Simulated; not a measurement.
Molecular dynamics of BFH3N

Input:

```yaml
crystal:
  periodic: [false, false, false]
  atoms:
    - { symbol: B, position_ang: [-0.066753, -0.014873, -0.033291] }
    - { symbol: H, position_ang: [0.000123, -0.452296, 1.101369] }
    - { symbol: F, position_ang: [1.047786, 0.466525, -0.619077] }
    - { symbol: "N", position_ang: [-1.276387, -0.002461, -0.739769] }
    - { symbol: H, position_ang: [-2.145346, -0.354552, -0.342546] }
    - { symbol: H, position_ang: [-1.361222, 0.357657, -1.691686] }
basis:
  gaussian: { orbitals: def2-SVP }
hamiltonian:
  xc: pbe
  dispersion: d4
md:
  timestep: 0.5
  n_steps: 500
  ensemble: nve_milne
  temperature: 400.0
  initial_velocities: maxwell_boltzmann
  seed: 285751
  masses: [{ species: H, mass: 10.0 }]
```

Run as:

```bash
$ dft run input.yaml --threads 1 --pin off --max-ram 2048MiB --backend cpu --events-out ev --progress --plain --runs-dir out
```

It starts from a relaxed structure.

Output, in part (step lines, the closing report, with atoms numbered from 0):

```
md step     0: t =     0.00 fs  T =   400.0 K  F+E_penalty+E_count = -4925.40066130 eV  E_kin = 0.206816 eV  conserved = -4925.19384530 eV  (24 SCF iters)
md step     1: t =     0.50 fs  T =   396.9 K  F+E_penalty+E_count = -4925.39905733 eV  E_kin = 0.205229 eV  conserved = -4925.19382788 eV  (28 SCF iters)
md step     2: t =     1.00 fs  T =   388.1 K  F+E_penalty+E_count = -4925.39449226 eV  E_kin = 0.200643 eV  conserved = -4925.19384945 eV  (27 SCF iters)
md step     3: t =     1.50 fs  T =   374.3 K  F+E_penalty+E_count = -4925.38739065 eV  E_kin = 0.193539 eV  conserved = -4925.19385174 eV  (28 SCF iters)
md step     4: t =     2.00 fs  T =   356.8 K  F+E_penalty+E_count = -4925.37831949 eV  E_kin = 0.184470 eV  conserved = -4925.19384977 eV  (28 SCF iters)
md step     5: t =     2.50 fs  T =   336.7 K  F+E_penalty+E_count = -4925.36793372 eV  E_kin = 0.174084 eV  conserved = -4925.19384938 eV  (28 SCF iters)
md step     6: t =     3.00 fs  T =   315.4 K  F+E_penalty+E_count = -4925.35692181 eV  E_kin = 0.163070 eV  conserved = -4925.19385147 eV  (27 SCF iters)
md step     7: t =     3.50 fs  T =   294.2 K  F+E_penalty+E_count = -4925.34595441 eV  E_kin = 0.152104 eV  conserved = -4925.19385006 eV  (28 SCF iters)
[... lines left out ...]
md step   497: t =   248.50 fs  T =   183.8 K  F+E_penalty+E_count = -4925.28886720 eV  E_kin = 0.095016 eV  conserved = -4925.19385153 eV  (28 SCF iters)
md step   498: t =   249.00 fs  T =   187.5 K  F+E_penalty+E_count = -4925.29080697 eV  E_kin = 0.096955 eV  conserved = -4925.19385160 eV  (28 SCF iters)
md step   499: t =   249.50 fs  T =   196.2 K  F+E_penalty+E_count = -4925.29531698 eV  E_kin = 0.101466 eV  conserved = -4925.19385101 eV  (28 SCF iters)
md step   500: t =   250.00 fs  T =   209.0 K  F+E_penalty+E_count = -4925.30192241 eV  E_kin = 0.108071 eV  conserved = -4925.19385166 eV  (25 SCF iters)
Total energy: -4925.30195032 eV, -181.0015081845 hartree
Atom 0 at    -0.099581    -0.008440    -0.023216 Å, force     1.999151    -0.182702     1.349599 eV/Å
Atom 1 at     0.050901    -0.401229     1.137186 Å, force    -0.256614    -0.035130    -0.340091 eV/Å
Atom 2 at     1.019654     0.420319    -0.650974 Å, force     0.007972     0.174545    -0.021389 eV/Å
Atom 3 at    -1.281218     0.042664    -0.689366 Å, force    -2.181564    -0.121919    -1.467861 eV/Å
Atom 4 at    -2.147740    -0.455133    -0.443787 Å, force     0.393415     0.360053     0.183387 eV/Å
Atom 5 at    -1.313906     0.424794    -1.647153 Å, force     0.037639    -0.194848     0.296356 eV/Å
Dipole moment:    -0.529099    -0.080375    -0.197335 e Å
```

The steps, from the saved trajectory:

| time (fs) | T (K) | potential energy less start (eV) | conserved less start (meV/atom) |
| --- | --- | --- | --- |
| 0 | 400 | 0.000 | 0.00 |
| 8 | 228 | 0.089 | 0.00 |
| 16 | 162 | 0.123 | 0.00 |
| 24 | 188 | 0.110 | 0.00 |
| 32 | 151 | 0.129 | 0.00 |
| 40 | 161 | 0.124 | 0.00 |
| 48 | 91 | 0.160 | 0.00 |
| 56 | 163 | 0.123 | 0.00 |
| 64 | 285 | 0.059 | 0.00 |
| 72 | 274 | 0.065 | 0.00 |
| 80 | 238 | 0.084 | 0.00 |
| 88 | 260 | 0.072 | 0.00 |
| 96 | 218 | 0.094 | 0.00 |
| 104 | 156 | 0.126 | 0.00 |
| 112 | 77 | 0.167 | 0.00 |
| 120 | 79 | 0.166 | 0.00 |
| 128 | 254 | 0.075 | 0.00 |
| 136 | 190 | 0.109 | 0.00 |
| 144 | 180 | 0.114 | 0.00 |
| 152 | 271 | 0.067 | 0.00 |
| 160 | 313 | 0.045 | 0.00 |
| 168 | 331 | 0.036 | 0.00 |
| 176 | 130 | 0.140 | 0.00 |
| 184 | 120 | 0.145 | 0.00 |
| 192 | 162 | 0.123 | 0.00 |
| 200 | 150 | 0.129 | 0.00 |
| 208 | 157 | 0.126 | 0.00 |
| 216 | 179 | 0.114 | 0.00 |
| 224 | 290 | 0.057 | 0.00 |
| 232 | 302 | 0.051 | 0.00 |
| 240 | 242 | 0.082 | 0.00 |
| 248 | 185 | 0.111 | 0.00 |

The run went to its last step. The conserved energy stayed within 0.0029 meV per atom of its start (net change -0.0012 meV per atom), so the integration is sound. Over the second half the temperature averaged 0.53 of the 400 K drawn at the start: a run that starts near a minimum puts about half its kinetic energy into the potential. A run of 0.25 ps of so small a system gives no equilibrium averages.

The same pairs are bonded in the first frame and the last. Pairs count as bonded within 1.25 times the sum of covalent radii (0.12 Å more for H–H).

Last frame:

```xyz
6
Properties=species:S:1:pos:R:3
B -0.100 -0.008 -0.023
H 0.051 -0.401 1.137
F 1.020 0.420 -0.651
N -1.281 0.043 -0.689
H -2.148 -0.455 -0.444
H -1.314 0.425 -1.647
```

Run time: 7.8 min on 1 thread of Arm Neoverse V1, on a shared host, peak memory 0.094 GiB.
